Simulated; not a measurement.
Species: sum formula H2SiO3F (charge 0, doublet). It need not be the lowest isomer of its formula. 
Geometry from a B3LYP-D3(BJ)/def2-TZVP optimisation:
```
Si
F 1 1.5937
O 1 1.6158 2 109.02
H 3 0.9604 1 119.64 2 -28.47
O 1 1.6255 2 110.44 3 -123.02
H 5 0.9615 1 119.38 2 -48.38
O 1 1.6492 2 110.61 3 121.73
```
Charge 0, spin multiplicity 2.


Property: enthalpy of formation at 298 K (from the atomisation energy, B3LYP-D3(BJ)/def2-TZVP harmonic zero-point and thermal terms from the program, and the atoms' enthalpies of formation in the G2/97 table, which holds older values for B and Si; no spin-orbit terms, and no core term in the frozen-core levels), in kcal/mol. Cores are frozen in the correlated levels unless marked. UHF or UKS for open shells. Spin-orbit coupling is left out. No relativistic terms. The coupled-cluster limit lacks core correlation, which all-electron functionals hold. CBS marks a two-point X^-3 extrapolation of the correlation energy; Hartree-Fock from the larger set (for Q and 5 zeta extrapolated as (X+1)exp(-9√X)).

```csv
level,program,enthalpy of formation at 298 K (kcal/mol),minus last row
B3LYP/def2-TZVPD,unnamed code,-250.8,18.1
PBE0-D4/def2-TZVPD,unnamed code + dftd4,-250.6,18.3
PBE0/def2-TZVPD,unnamed code,-248.0,20.9
"MP2/CBS(cc-pV(T+d)Z,cc-pV(Q+d)Z)",unnamed code,-294.9,-26.0
SCS-MP2/cc-pV(5+d)Z,unnamed code,-281.3,-12.4
CCSD(T) with core electrons (1s frozen past Ne)/cc-pwCVTZ,unnamed code,-245.7,23.2
"CCSD(T)/CBS(cc-pV(Q+d)Z,cc-pV(5+d)Z)",unnamed code,-268.9,0.0
```
